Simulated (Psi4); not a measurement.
**HF/STO-3G run of B2NH5 (SMILES BNB)**

What is the energy change on altering one bond length of B2NH5 at HF/STO-3G? 

The results are computed with Psi4 1.11.

2 further runs of the same task are left out: 2 set aside as unsound or not needed.

**1. The structure to begin with**

The species is B2NH5 (8 atoms), meant as a singlet with charge 0. As SMILES, `BNB`. Geometry: relaxed at PBE0-D4/def2-TZVP.

Bond lengths: B1–N2 1.417 Å, N2–B3 1.417 Å, B1–H4 1.194 Å, B1–H5 1.197 Å, N2–H6 1.011 Å, B3–H7 1.197 Å, B3–H8 1.194 Å. Angles: B1–N2–B3 125.8°, B1–N2–H6 117.1°, B3–N2–H6 117.1°, N2–B1–H4 118.5°, N2–B1–H5 119.5°, N2–B3–H7 119.4°, N2–B3–H8 118.5°, H4–B1–H5 122.0°, H7–B3–H8 122.0°.

**2. Energy and forces at HF/STO-3G**

calc.dat

```
memory 1.6 GB

molecule mol {
  0 1
  B
  N 1 r2
  B 2 r3 1 a3
  H 1 r4 2 a4 3 d4
  H 1 r5 4 a5 2 d5
  H 2 r6 3 a6 1 d6
  H 3 r7 2 a7 6 d7
  H 3 r8 7 a8 2 d8

  r2 = 1.416929
  r3 = 1.416834
  a3 = 125.77932
  r4 = 1.193786
  a4 = 118.53672
  d4 = -0.01522
  r5 = 1.196611
  a5 = 122.00956
  d5 = 179.97568
  r6 = 1.010844
  a6 = 117.11571
  d6 = 179.99444
  r7 = 1.196667
  a7 = 119.44614
  d7 = 0.00447
  r8 = 1.193785
  a8 = 122.01561
  d8 = -179.98576
  units angstrom
  symmetry c1
}

set globals {
  basis STO-3G
  puream true
  e_convergence 1e-09
  d_convergence 1e-08
  scf_type pk
}

result, w = gradient('scf', return_wfn=True)
oeprop(w, 'QUADRUPOLE', 'LOWDIN_CHARGES', 'WIBERG_LOWDIN_INDICES')
print_variables()
```

Launch:

```bash
$ psi4 -n 1 calc.dat calc.out
```

calc.out (excerpt; [...] marks lines left out):

```text
[...]
  Running in c1 symmetry.
[...]
  Nuclear repulsion =   58.239730953417137
[...]
  Multiplicity = 1
[...]
  Nalpha       = 11
  Nbeta        = 11
[...]
    Number of basis functions: 20
[...]
   @RHF iter   1:  -105.43618089098419   -2.69560e+00   8.23997e-03 ADIIS/DIIS
[...]
   @RHF iter   9:  -105.45785071893002   -4.26326e-13   2.48525e-09 DIIS
[...]
    Orbital Energies [Eh]
    ---------------------
    Doubly Occupied:
       1A    -15.341766     2A     -7.409710     3A     -7.409464
       4A     -1.113240     5A     -0.684075     6A     -0.668113
       7A     -0.552666     8A     -0.493777     9A     -0.432094
      10A     -0.423506    11A     -0.404462
[...]
  @RHF Final Energy:  -105.45785071893002
   => Energetics <=
    Nuclear Repulsion Energy =             58.2397309534171370
    One-Electron Energy =                -257.5294178021880498
    Two-Electron Energy =                  93.8318361298408945
    Total Energy =                       -105.4578507189300183
[...]
  -Total Gradient:
     Atom            X                  Y                   Z
    ------   -----------------  -----------------  -----------------
       1       -0.000053133715     0.000268735500     0.014049466547
       2        0.000008554893     0.015391818001     0.007977273661
       3        0.000029232683     0.011578080699    -0.008081830871
       4        0.000020274218    -0.020723616902    -0.008668707687
       5        0.000018492899     0.020619802502    -0.010137512026
       6       -0.000000723287    -0.011841602994    -0.006076097971
       7       -0.000012609348     0.003855018961     0.022685570136
       8       -0.000010088343    -0.019148235766    -0.011748161788
[...]
 Multipole Moments:
 ------------------------------------------------------------------------------------
     Multipole            Electronic (a.u.)      Nuclear  (a.u.)        Total (a.u.)
 ------------------------------------------------------------------------------------
 L = 1.  Multiply by 2.5417464519 to convert [e a0] to [Debye]
 Dipole X            :         -0.0001998            0.0000824           -0.0001174
 Dipole Y            :          0.4897838           -0.0905547            0.3992290
 Dipole Z            :          0.2506294           -0.0464646            0.2041648
 Magnitude           :                                                    0.4484050
 L = 2.  Multiply by 1.3450342976 to convert [e a0^2] to [Debye ang]
 Quadrupole XX       :        -12.8883096            0.0000005          -12.8883091
 Quadrupole XY       :         -0.0009070            0.0005760           -0.0003310
[...]
```

Run time: 1.2 s. Hardware: 1 thread of Intel Xeon 6975P-C (Granite Rapids), shared host; peak memory 0.18 GiB.

**3. The distorted shape: a single-point energy at HF/STO-3G**

calc.py

```python
import psi4

psi4.set_memory('1600 MB')
psi4.set_num_threads(1)
psi4.core.set_output_file('psi4.out', False)

geom = psi4.geometry("""
0 1
B     -0.747319     0.314005    -0.615059
N      0.340881     0.036805     0.249041
B      0.776081    -1.251795     0.645941
H     -1.368519    -0.602295    -1.061859
H     -1.097800     1.791200    -0.954100
H      0.851881     0.828605     0.614741
H      1.712481    -1.355095     1.383841
H      0.190581    -2.204995     0.229141
symmetry c1
""")

psi4.set_options({
    'basis': 'STO-3G',
    'reference': 'rhf',
    'puream': True,
    'e_convergence': 1e-09,
    'd_convergence': 1e-08,
    'scf_type': 'pk',
})

e, wfn = psi4.energy('scf', molecule=geom, return_wfn=True)
print(f'total energy {e:.8f} hartree = {e * 27.211386:.5f} eV')
for k, v in sorted(psi4.core.scalar_variables().items()):
    print(f'{k:45s} {v:18.10f}')
```

Launch:

```bash
$ python calc.py
```

psi4.out (excerpt; [...] marks lines left out):

```text
[...]
  Running in c1 symmetry.
[...]
  Nuclear repulsion =   57.401127574259213
[...]
  Multiplicity = 1
[...]
  Nalpha       = 11
  Nbeta        = 11
[...]
    Number of basis functions: 20
[...]
   @RHF iter   1:  -105.36550436959203   -2.74265e+00   9.31912e-03 DIIS/ADIIS
[...]
   @RHF iter  10:  -105.39557826368868   -5.68434e-14   9.12123e-10 DIIS
[...]
    Orbital Energies [Eh]
    ---------------------
    Doubly Occupied:
       1A    -15.346150     2A     -7.423059     3A     -7.413780
       4A     -1.117242     5A     -0.677086     6A     -0.671071
       7A     -0.531378     8A     -0.494542     9A     -0.432818
      10A     -0.408816    11A     -0.367003
[...]
  @RHF Final Energy:  -105.39557826368868
   => Energetics <=
    Nuclear Repulsion Energy =             57.4011275742592133
    One-Electron Energy =                -255.8275224805922790
    Two-Electron Energy =                  93.0308166426443819
    Total Energy =                       -105.3955782636886767
[...]
 Multipole Moments:
 ------------------------------------------------------------------------------------
     Multipole            Electronic (a.u.)      Nuclear  (a.u.)        Total (a.u.)
 ------------------------------------------------------------------------------------
 L = 1.  Multiply by 2.5417464519 to convert [e a0] to [Debye]
 Dipole X            :          0.3868730           -0.1217790            0.2650940
 Dipole Y            :          0.0171305            0.2166783            0.2338089
 Dipole Z            :          0.3024757           -0.1049464            0.1975293
 Magnitude           :                                                    0.4049188
[...]
```

On the terminal:

```text
total energy -105.39557826 hartree = -2867.95976 eV
CURRENT ENERGY                                   -105.3955782637
CURRENT REFERENCE ENERGY                         -105.3955782637
DD SOLVATION ENERGY                                 0.0000000000
HF KINETIC ENERGY                                 105.0165655830
HF POTENTIAL ENERGY                              -210.4121438467
HF TOTAL ENERGY                                  -105.3955782637
HF VIRIAL RATIO                                     2.0036090752
NUCLEAR REPULSION ENERGY                           57.4011275743
ONE-ELECTRON ENERGY                              -255.8275224806
PCM POLARIZATION ENERGY                             0.0000000000
PE ENERGY                                           0.0000000000
SCF ITERATION ENERGY                             -105.3955782637
SCF ITERATIONS                                     10.0000000000
SCF TOTAL ENERGY                                 -105.3955782637
TWO-ELECTRON ENERGY                                93.0308166426
```

Wall time 1.1 s (1 thread of Intel Xeon 6975P-C (Granite Rapids), shared host); peak memory 0.18 GiB.

**4. Summary of results**

Level: HF/STO-3G.

| quantity | value |
| --- | --- |
| first shape: total energy | -105.45785 Eh |
| first shape: dipole moment | 1.14 D |
| first shape: HOMO energy | -11.01 eV |
| first shape: LUMO energy | 6.58 eV |
| first shape: HOMO–LUMO gap | 17.59 eV |
| first shape: largest force on an atom | 1.183 eV/Å |
| distorted shape: total energy | -105.39558 Eh |
| distorted shape: dipole moment | 1.03 D |
| distorted shape: HOMO energy | -9.99 eV |
| distorted shape: LUMO energy | 6.53 eV |
| distorted shape: HOMO–LUMO gap | 16.52 eV |
| energy change with the B1–H5 bond stretched from 1.197 to 1.556 Å | 1.695 eV |

**Reading.** With the B1–H5 bond stretched from 1.197 to 1.556 Å the energy rises by 1.69 eV (39 kcal/mol). The first shape isn't relaxed at this level, so the change isn't measured from a minimum. The minimal basis adds a large error of its own. The largest force (first shape) is 1.18 eV/Å: the shape isn't a stationary point for this species at this level.
